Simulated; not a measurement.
Species: BF, net charge 0, singlet state. 
Geometry from a B3LYP-D3(BJ)/def2-TZVP optimisation:
```
B
F 1 1.2649
```

Basis-set convergence of Hartree-Fock and CCSD correlation energies (hartree) with the program. Valence correlation only, unless marked. No spin-orbit coupling. No relativistic terms.

| basis | functions | E(HF) | E(corr, CCSD) |
|---|---|---|---|
| cc-pVDZ | 28 | -124.10750 | -0.26583 |
| cc-pVTZ | 60 | -124.15578 | -0.33511 |
| cc-pVQZ | 110 | -124.16590 | -0.36023 |
| cc-pV5Z | 182 | -124.16837 | -0.36938 |

Extrapolating the two largest sets (X = 4 and 5) as X^-3: E(corr) = (125·(-0.36938) - 64·(-0.36023))/61 = -0.3790 Eh, an estimate of the basis-set limit. The largest set recovers 97.5 % of it, the smallest 70.1 %.
